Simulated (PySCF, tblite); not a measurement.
Isomers of C4H12N2, one GFN2-xTB conformer each. Single-point energies are computed at PBE0/pcSseg-1 (PySCF, gas phase, no added dispersion term), electronic only.

```csv
SMILES,GFN2-xTB relative energy (kJ/mol)
CCNN(C)C,29.0
CN(C)N(C)C,17.9
CCCCNN,63.3
CC(C)CNN,61.0
CN[C@@H](C)CN,0.0
CCCNNC,47.2
CC(C)(C)NN,40.1
CCCN(C)N,41.0
```

Conformers: `[CH3:1][CH2:2][NH:3][N:4]([CH3:5])[CH3:6]` with C1–C2–N3–N4 -170°, C2–N3–N4–C5 -84°; `[CH3:1][N:2]([CH3:3])[N:4]([CH3:5])[CH3:6]` with C1–N2–N4–C5 -83°; `[CH3:1][CH2:2][CH2:3][CH2:4][NH:5][NH2:6]` with C1–C2–C3–C4 -175°, C2–C3–C4–N5 -62°, C3–C4–N5–N6 -68°, C4–N5–N6–H 84° and -156°; `[CH3:1][CH:2]([CH3:3])[CH2:4][NH:5][NH2:6]` with C1–C2–C4–N5 70°, C2–C4–N5–N6 170°, C4–N5–N6–H 78° and -161°; `[CH3:1][NH:2][C@@H:3]([CH3:4])[CH2:5][NH2:6]` with C1–N2–C3–C4 75°, N2–C3–C5–N6 65°, C3–C5–N6–H -49° and -168°; `[CH3:1][CH2:2][CH2:3][NH:4][NH:5][CH3:6]` with C1–C2–C3–N4 180°, C2–C3–N4–N5 -71°, C3–N4–N5–C6 -86°; `[CH3:1][C:2]([CH3:3])([CH3:4])[NH:5][NH2:6]` with C2–N5–N6–H 43° and -77°; `[CH3:1][CH2:2][CH2:3][N:4]([CH3:5])[NH2:6]` with C1–C2–C3–N4 -57°, C2–C3–N4–C5 -72°, C3–N4–N6–H 48° and -72°.

Problem. What does PBE0/pcSseg-1 give for the same structures?

Solution. 
| SMILES | PBE0/pcSseg-1 E (Eh) | PBE0/pcSseg-1 (kJ/mol) | GFN2-xTB (kJ/mol) | point group |
| --- | --- | --- | --- | --- |
| CN[C@@H](C)CN | -268.78361 | 0.0 | 0.0 | C1 |
| CC(C)(C)NN | -268.76450 | 50.2 | 40.1 | – |
| CC(C)CNN | -268.75781 | 67.7 | 61.0 | C1 |
| CCCCNN | -268.75720 | 69.3 | 63.3 | C1 |
| CCCN(C)N | -268.75395 | 77.9 | 41.0 | C1 |
| CCCNNC | -268.75113 | 85.3 | 47.2 | C1 |
| CCNN(C)C | -268.74888 | 91.2 | 29.0 | C1 |
| CN(C)N(C)C | -268.73794 | 119.9 | 17.9 | C2 |

Both levels put the same isomer lowest; measured from each level's own lowest isomer, the values differ by up to 102.0 kJ/mol (CN(C)N(C)C: 17.9 against 119.9). As drawn, the lowest has an N–H bond, which the highest lacks; the highest has an N–N linkage, which the lowest lacks. Neighbours about 10 kJ/mol apart or less (CC(C)CNN and CCCCNN; CCCCNN and CCCN(C)N; CCCN(C)N and CCCNNC; CCCNNC and CCNN(C)C) can change places with a better method, another conformer or zero-point energy.

Problem. Which frontier levels, dipoles and rotational constants go with these structures?

Solution. 
| SMILES | HOMO (eV, PBE0/pcSseg-1) | LUMO (eV) | dipole (D) | A, B, C (MHz) |
| --- | --- | --- | --- | --- |
| CN[C@@H](C)CN | -6.20 | 1.46 | 1.80 | 4522, 2600, 1814 |
| CC(C)(C)NN | -6.42 | 1.17 | 1.85 | 4414, 2670, 2668 |
| CC(C)CNN | -6.38 | 1.37 | 1.84 | 7061, 1801, 1541 |
| CCCCNN | -6.40 | 1.10 | 1.91 | 7247, 1636, 1531 |
| CCCN(C)N | -6.24 | 1.37 | 1.56 | 5783, 2158, 1989 |
| CCCNNC | -6.44 | 1.31 | 1.72 | 8511, 1538, 1488 |
| CCNN(C)C | -6.35 | 1.42 | 1.24 | 7334, 1903, 1644 |
| CN(C)N(C)C | -6.06 | 1.39 | 1.01 | 4747, 2728, 2615 |

Problem. What happens when harmonic zero-point energies from GFN2-xTB frequencies are added?

Solution. 
| SMILES | ZPE (kJ/mol) | electronic (kJ/mol) | with ZPE (kJ/mol) |
| --- | --- | --- | --- |
| CN[C@@H](C)CN | 427.7 | 0.0 | 0.0 |
| CC(C)(C)NN | 425.9 | 50.2 | 48.4 |
| CC(C)CNN | 427.4 | 67.7 | 67.5 |
| CCCCNN | 429.1 | 69.3 | 70.8 |
| CCCN(C)N | 426.3 | 77.9 | 76.5 |
| CCCNNC | 427.1 | 85.3 | 84.7 |
| CCNN(C)C | 423.6 | 91.2 | 87.1 |
| CN(C)N(C)C | 421.6 | 119.9 | 113.9 |

The zero-point energies span 7.5 kJ/mol. The order is unchanged.

Wall times with 18 atoms in the input, where recorded: PBE0/pcSseg-1 NMR shielding in PySCF (8 runs), 16 to 74 s each. They ran on one thread of Arm Neoverse N1 or Arm Neoverse V2 (where recorded). Some hosts were shared, so the times are rough.
